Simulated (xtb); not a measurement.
**[C5H9]− (SMILES [CH2-]/C(C)=C\C): GFN2-xTB**

What is the energy change on altering one bond length of [C5H9]− at GFN2-xTB? 

Program for the calculation: xtb 6.7.1.

1 further run of the same task is left out (set aside as unsound or not needed).

**1. The system as given**

[C5H9]− has 14 atoms, charge -1, and is taken as a singlet. SMILES: `[CH2-]/C(C)=C\C`. The shape is that of a GFN2-xTB optimisation. This is one conformer, not always the lowest.

Bond lengths: C1–C2 1.376 Å, C2–C3 1.520 Å, C2–C4 1.383 Å, C4–C5 1.498 Å, C1–H6 1.080 Å, C1–H7 1.084 Å, C3–H8 1.096 Å, C3–H9 1.092 Å, C3–H10 1.093 Å, C4–H11 1.085 Å, C5–H12 1.104 Å, C5–H13 1.095 Å, C5–H14 1.104 Å. Some angles: C1–C2–C3 116.7°, C1–C2–C4 127.3°, C3–C2–C4 115.9°, C2–C4–C5 123.5°, C2–C1–H6 122.4°, C2–C1–H7 121.7°, C2–C3–H8 110.9°, C2–C3–H9 111.2°, C2–C3–H10 111.2°, C2–C4–H11 119.9°.

**2. Energy and forces at GFN2-xTB**

mol.xyz reads:

```xyz
14

C     -0.70621     1.39702     0.17709
C      0.16313     0.34173     0.32812
C      1.30459     0.53235     1.31297
C      0.12730    -0.87474    -0.32784
C     -0.90151    -1.22744    -1.35865
H     -1.53343     1.37061    -0.51617
H     -0.59015     2.31575     0.74048
H      2.23420     0.78444     0.79078
H      1.08909     1.33948     2.01557
H      1.48905    -0.37999     1.88588
H      0.88269    -1.62559    -0.11844
H     -0.90162    -0.53236    -2.21583
H     -0.72778    -2.23289    -1.75658
H     -1.92935    -1.20838    -0.95737
```

Launch:

```console
$ xtb mol.xyz --json --grad --chrg -1 | tee xtb.out
```

The log of the run:

```text
* xtb version 6.7.1
   ID    Z sym.   atoms
    1    6 C      1-5
    2    1 H      6-14

           -------------------------------------------------
          |                Calculation Setup                |
           -------------------------------------------------

          program call               : xtb mol.xyz --json --grad --chrg -1
          coordinate file            : mol.xyz
          omp threads                :                     1

           -------------------------------------------------
          |                 G F N 2 - x T B                 |
           -------------------------------------------------

      * Hamiltonian:
        H0-scaling (s, p, d)           1.850000    2.230000    2.230000
        zeta-weighting                 0.500000
      * Dispersion:
        s8                             2.700000
        a1                             0.520000
        a2                             5.000000
        s9                             5.000000
      * Repulsion:
        kExp                           1.500000    1.000000
        rExp                           1.000000
      * Coulomb:
        alpha                          2.000000
        third order                    shell-resolved
        anisotropic                    true
        a3                             3.000000
        a5                             4.000000
        cn-shift                       1.200000
        cn-exp                         4.000000
        max-rad                        5.000000

          ...................................................
          :                      SETUP                      :
          :.................................................:
          :  # basis functions                  29          :
          :  # atomic orbitals                  29          :
          :  # shells                           19          :
          :  # electrons                        30          :
          :  max. iterations                   250          :
          :  Hamiltonian                  GFN2-xTB          :
          :  restarted?                      false          :
          :  GBSA solvation                  false          :
          :  PC potential                    false          :
          :  electronic temp.          300.0000000     K    :
          :  accuracy                    1.0000000          :
          :  -> integral cutoff          0.2500000E+02      :
          :  -> integral neglect         0.1000000E-07      :
          :  -> SCF convergence          0.1000000E-05 Eh   :
          :  -> wf. convergence          0.1000000E-03 e    :
          :  Broyden damping             0.4000000          :
          :  net charge                         -1          :
          :  unpaired electrons                  0          :
          ...................................................

 iter      E             dE          RMSdq      gap      omega  full diag
   1    -15.5667101 -0.155667E+02  0.329E+00    4.31       0.0  T
   2    -15.6352564 -0.685463E-01  0.143E+00    3.67       1.0  T
   3    -15.6381341 -0.287772E-02  0.834E-01    3.90       1.0  T
   4    -15.6384822 -0.348070E-03  0.317E-01    3.75       1.0  T
   5    -15.6389704 -0.488224E-03  0.961E-02    3.80       1.0  T
   6    -15.6390078 -0.374307E-04  0.650E-02    3.80       1.0  T
   7    -15.6390353 -0.274852E-04  0.227E-02    3.79       1.2  T
   8    -15.6390358 -0.484617E-06  0.168E-03    3.80      16.0  T
   9    -15.6390358 -0.618689E-08  0.737E-04    3.80      36.2  T
  10    -15.6390358 -0.579828E-09  0.141E-04    3.80     188.9  T

   *** convergence criteria satisfied after 10 iterations ***

         #    Occupation            Energy/Eh            Energy/eV
      -------------------------------------------------------------
         1        2.0000           -0.4068314             -11.0704
       ...           ...                  ...                  ...
         9        2.0000           -0.2821220              -7.6769
        10        2.0000           -0.2499186              -6.8006
        11        2.0000           -0.2293928              -6.2421
        12        2.0000           -0.2021570              -5.5010
        13        2.0000           -0.1997801              -5.4363
        14        2.0000           -0.1586163              -4.3162
        15        2.0000           -0.0474222              -1.2904 (HOMO)
        16                          0.0920500               2.5048 (LUMO)
        17                          0.2988467               8.1320
        18                          0.3253326               8.8527
        19                          0.3346669               9.1068
        20                          0.3587387               9.7618
       ...                                ...                  ...
        29                          0.8486393              23.0926
      -------------------------------------------------------------
                  HL-Gap            0.1394722 Eh            3.7952 eV
             Fermi-level            0.0223139 Eh            0.6072 eV

 SCC (total)                   0 d,  0 h,  0 min,  0.003 sec
 SCC setup                      ...        0 min,  0.000 sec (  1.529%)
 Dispersion                     ...        0 min,  0.000 sec (  1.297%)
 classical contributions        ...        0 min,  0.000 sec (  0.415%)
 integral evaluation            ...        0 min,  0.000 sec ( 12.953%)
 iterations                     ...        0 min,  0.002 sec ( 51.282%)
 molecular gradient             ...        0 min,  0.001 sec ( 30.643%)
 printout                       ...        0 min,  0.000 sec (  1.655%)

         :::::::::::::::::::::::::::::::::::::::::::::::::::::
         ::                     SUMMARY                     ::
         :::::::::::::::::::::::::::::::::::::::::::::::::::::
         :: total energy             -15.386526840305 Eh    ::
         :: gradient norm              0.000323360041 Eh/a0 ::
         :: HOMO-LUMO gap              3.795232148373 eV    ::
         ::.................................................::
         :: SCC energy               -15.639023307274 Eh    ::
         :: -> isotropic ES            0.123247858832 Eh    ::
         :: -> anisotropic ES          0.023724375099 Eh    ::
         :: -> anisotropic XC          0.008406150231 Eh    ::
         :: -> dispersion             -0.009229535361 Eh    ::
         :: repulsion energy           0.252496466969 Eh    ::
         :: add. restraining           0.000000000000 Eh    ::
         :: total charge              -1.000000000000 e     ::
         :::::::::::::::::::::::::::::::::::::::::::::::::::::

           -------------------------------------------------
          |                Property Printout                |
           -------------------------------------------------

    * Orbital Energies and Occupations

         #    Occupation            Energy/Eh            Energy/eV
      -------------------------------------------------------------
         1        2.0000           -0.4068314             -11.0704
       ...           ...                  ...                  ...
         3        2.0000           -0.3569167              -9.7122
         4        2.0000           -0.3323333              -9.0432
         5        2.0000           -0.2986846              -8.1276
         6        2.0000           -0.2973806              -8.0921
         7        2.0000           -0.2936183              -7.9898
         8        2.0000           -0.2871982              -7.8151
         9        2.0000           -0.2821220              -7.6769
        10        2.0000           -0.2499186              -6.8006
        11        2.0000           -0.2293928              -6.2421
        12        2.0000           -0.2021570              -5.5010
        13        2.0000           -0.1997801              -5.4363
        14        2.0000           -0.1586163              -4.3162
        15        2.0000           -0.0474222              -1.2904 (HOMO)
        16                          0.0920500               2.5048 (LUMO)
        17                          0.2988467               8.1320
        18                          0.3253326               8.8527
        19                          0.3346669               9.1068
        20                          0.3587387               9.7618
        21                          0.3680038              10.0139
        22                          0.3805370              10.3549
        23                          0.3885204              10.5722
        24                          0.4006919              10.9034
        25                          0.4262992              11.6002
        26                          0.5082793              13.8310
       ...                                ...                  ...
        29                          0.8486393              23.0926
      -------------------------------------------------------------
                  HL-Gap            0.1394722 Eh            3.7952 eV
             Fermi-level            0.0223139 Eh            0.6072 eV

     #   Z          covCN         q      C6AA      α(0)
     1   6 C        2.844    -0.222    33.917     9.545
     2   6 C        2.938    -0.023    28.568     8.766
     3   6 C        3.762    -0.072    21.915     6.673
     4   6 C        2.896    -0.198    33.238     9.453
     5   6 C        3.748    -0.047    21.489     6.612
     6   1 H        0.926    -0.082     4.972     3.487
     7   1 H        0.925    -0.098     5.488     3.664
     8   1 H        0.924    -0.022     3.466     2.912
     9   1 H        0.924    -0.015     3.332     2.855
    10   1 H        0.924    -0.020     3.424     2.894
    11   1 H        0.925    -0.090     5.219     3.573
    12   1 H        0.923    -0.035     3.749     3.028
    13   1 H        0.924    -0.042     3.892     3.085
    14   1 H        0.923    -0.035     3.747     3.027

 Mol. C6AA /au·bohr⁶  :       1974.775670
 Mol. C8AA /au·bohr⁸  :      41753.864998
 Mol. α(0) /au        :         69.571101

Wiberg/Mayer (AO) data.
largest (>0.10) Wiberg bond orders for each atom

 ---------------------------------------------------------------------------
     #   Z sym  total        # sym  WBO       # sym  WBO       # sym  WBO
 ---------------------------------------------------------------------------
     1   6 C    3.772 --     2 C    1.496     6 H    0.976     7 H    0.973
                             4 C    0.272
     2   6 C    3.963 --     1 C    1.496     4 C    1.452     3 C    0.990
     3   6 C    3.982 --     2 C    0.990     9 H    0.987    10 H    0.986
                             8 H    0.982
     4   6 C    3.751 --     2 C    1.452     5 C    1.018    11 H    0.967
                             1 C    0.272
     5   6 C    3.977 --     4 C    1.018    13 H    0.989    14 H    0.975
                            12 H    0.975
     6   1 H    0.993 --     1 C    0.976
     7   1 H    0.990 --     1 C    0.973
     8   1 H    1.000 --     3 C    0.982
     9   1 H    1.000 --     3 C    0.987
    10   1 H    1.000 --     3 C    0.986
    11   1 H    0.992 --     4 C    0.967
    12   1 H    0.999 --     5 C    0.975
    13   1 H    0.998 --     5 C    0.989
    14   1 H    0.999 --     5 C    0.975
 ---------------------------------------------------------------------------

Topologies differ in total number of bonds
Writing topology from bond orders to xtbtopo.mol

molecular dipole:
                 x           y           z       tot (Debye)
 q only:        0.409      -0.364       0.131
   full:        0.454      -0.380       0.118       1.534
molecular quadrupole (traceless):
                xx          xy          yy          xz          yz          zz
 q only:        1.529       1.914      -3.740      -2.539      -3.512       2.210
  q+dip:        1.375       1.360      -2.936      -0.913      -2.236       1.561
   full:        1.500       1.612      -3.284      -0.788      -2.286       1.784

           -------------------------------------------------
          | TOTAL ENERGY              -15.386526840305 Eh   |
          | GRADIENT NORM               0.000323360041 Eh/α |
          | HOMO-LUMO GAP               3.795232148373 eV   |
           -------------------------------------------------

------------------------------------------------------------------------
------------------------------------------------------------------------
 total:
 * wall-time:     0 d,  0 h,  0 min,  0.009 sec
 *  cpu-time:     0 d,  0 h,  0 min,  0.009 sec
 * ratio c/w:     1.000 speedup
 SCF:
 * wall-time:     0 d,  0 h,  0 min,  0.003 sec
 *  cpu-time:     0 d,  0 h,  0 min,  0.003 sec
 * ratio c/w:     1.000 speedup
```

Standard error:

```text
normal termination of xtb
```

Wall time 0.021 s (1 thread of AMD EPYC 9R45 (Zen 5), shared host).

[end of part 1 of 2]
